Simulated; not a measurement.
Reaction: C2H2Cl (SMILES [C](=C)Cl, doublet) → C2H2Cl (SMILES [CH]=CCl, doublet)
Each species at its own B3LYP-D3(BJ)/def2-TZVP minimum.

Property: isomerisation energy (enthalpy at 298 K, B3LYP-D3(BJ) rigid-rotor harmonic-oscillator terms), in kJ/mol. Radicals and triplets start from unrestricted determinants; spin-orbit coupling is neglected. CBS(X,Y): correlation extrapolated as X^-3, Hartree-Fock from the larger set (Q,5: extrapolated as (X+1)exp(-9√X)). A bracket is a step between two methods taken in the basis named. The functionals are non-relativistic, so their misses hold any scalar relativity. Double hybrids freeze cores in their MP2 part. 'core' is core correlation in cc-pwCVTZ (1s frozen past Ne), 'X2C' scalar relativity in cc-pVTZ-DK, both at CCSD(T). The UHF reference of C2H2Cl (C=[C]Cl, doublet) is spin-contaminated (<S^2> up to 0.21 over the pure value in the sets run). The UHF reference of C2H2Cl ([CH]=CCl, doublet) is spin-contaminated (<S^2> up to 0.20 over the pure value in the sets run).

CCSD(T)/CBS(cc-pV(Q+d)Z,cc-pV(5+d)Z) + [CCSDT(Q) - CCSD(T)]/cc-pV(D+d)Z + core + X2C gives 15.1 kJ/mol.

Q: What does PBE/def2-TZVPD give here, and how do the other levels compare?

A: PBE gives 20.2 kJ/mol, 5.1 kJ/mol above it. Differences of the others: r2SCAN/def2-TZVPD 2.8; B3LYP/def2-TZVPD 1.6; PBE0/def2-TZVPD 3.4; wB97M-V/def2-TZVPD -1.3; B2PLYP/def2-TZVPD 1.2; CCSD(T)/CBS(cc-pV(Q+d)Z,cc-pV(5+d)Z) + core + X2C -0.2 kJ/mol. Nearer than PBE: r2SCAN/def2-TZVPD, B3LYP/def2-TZVPD, PBE0/def2-TZVPD, wB97M-V/def2-TZVPD, B2PLYP/def2-TZVPD, CCSD(T)/CBS(cc-pV(Q+d)Z,cc-pV(5+d)Z) + core + X2C.
